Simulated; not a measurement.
Reaction: H2O (oxidane, SMILES O) → H2O+ (parent SMILES O, doublet) + e-
Each species at its own B3LYP-D3(BJ)/def2-TZVP minimum.

Total energies in hartree. UHF or UKS for unpaired electrons; spin-orbit terms are left out. Correlated methods leave the cores frozen. No relativity.

| species | HF/cc-pVTZ | CCSD(T)/cc-pVTZ | HF/cc-pVQZ | CCSD(T)/cc-pVQZ | CCSDT(Q)/cc-pVQZ |
|---|---|---|---|---|---|
| 1: H2O (SMILES O) | -76.05675 | -76.33211 | -76.06441 | -76.35971 | -76.36014 |
| 2: H2O+ (parent SMILES O, doublet) | -75.65738 | -75.87692 | -75.66321 | -75.89781 | -75.89828 |

### Question
Work out the adiabatic ionisation energy (0 K, harmonic B3LYP-D3(BJ) zero-point energies) in eV: take Hartree-Fock from cc-pVQZ, extrapolate the CCSD(T) correlation energy as X^-3 (X = 3, 4), and add CCSDT(Q) - CCSD(T) in cc-pVQZ. The further terms named in the bracket sum to -0.00271 hartree. 1 hartree = 27.211 eV.

### Answer

Species 1: correlation (64·(-0.29530) - 27·(-0.27536))/37 = -0.30985; step -0.00043; E1 = -76.06441 + (-0.30985) + (-0.00043) = -76.37469
Species 2: correlation (64·(-0.23460) - 27·(-0.21954))/37 = -0.24559; step -0.00047; E2 = -75.66321 + (-0.24559) + (-0.00047) = -75.90927
-1·E1 +1·E2 -0.00271 = 0.46271 hartree = 12.59 eV. Measured: 12.62 eV (CCCBDB table in ASE). The composite differs from it by -0.03 eV; core, relativistic and spin-orbit terms are not in it.
